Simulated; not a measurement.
C3H4N, SMILES C[CH]C#N: vertical spin-state energies, run with an electronic-structure code through its Python package.

`c3h4n.py`:
```python
"""Gap between spin states of C3H4N at one geometry."""

import dft as az

geometry = (
    az.Crystal.molecule()
    .atom("C", (-0.8917, 0.3183, -0.0044))
    .atom("C", (0.1831, -0.7168, 0.2937))
    .atom("C", (1.5189, -0.1161, 0.2148))
    .atom("N", (2.573, 0.3574, 0.1528))
    .atom("H", (-0.8386, 1.1487, 0.7315))
    .atom("H", (-1.8908, -0.1589, 0.0724))
    .atom("H", (-0.7663, 0.724, -1.0314))
    .atom("H", (0.1124, -1.5566, -0.4294))
)

base = geometry.calculation()
base = base.basis(gaussian="def2-TZVPP").functional("cam_b3lyp")
found = {}
for unpaired in [1, 3, 5]:
    report = base.spin("collinear", total=unpaired).run().report
    s = unpaired / 2
    found[unpaired] = report["free_energy_ev"]
    print(f"2S+1 = {unpaired + 1}: E = {found[unpaired]:.5f} eV, <S^2> = {abs(report['mean_field']['state']['spin_squared']):.3f} (pure state {s * (s + 1):.2f})")
lowest = min(found, key=found.get)
for unpaired, e in found.items():
    print(f"multiplicity {unpaired + 1}: {23.060548 * (e - found[lowest]):.1f} kcal/mol above the lowest")
```

Which spin state is lowest at this geometry, and how far above lie the others?

In order: multiplicity 2 (+0.00 eV), multiplicity 4 (+6.63 eV) and multiplicity 6 (+14.04 eV), all at the one geometry.

What the script printed:

```console
$ python c3h4n.py
2S+1 = 2: E = -4663.11475 eV, <S^2> = 0.763 (pure state 0.75)
2S+1 = 4: E = -4656.48870 eV, <S^2> = 3.764 (pure state 3.75)
2S+1 = 6: E = -4649.07289 eV, <S^2> = 8.764 (pure state 8.75)
multiplicity 2: 0.0 kcal/mol above the lowest
multiplicity 4: 152.8 kcal/mol above the lowest
multiplicity 6: 323.8 kcal/mol above the lowest
```

Total energies depend on the basis set; only differences at equal settings carry meaning. The geometry is a force-field or estimated start, not a minimum of this method, and the basis set is short of its limit. All parts are taken at fixed geometry, without zero-point energy. The species is open-shell (spin multiplicity 2). Wall time of the script: 59 s on 1 thread of Arm Neoverse V1 (shared host), peak memory 0.59 GiB.

(Lines on the test bed's own set-up are left out of the output.)
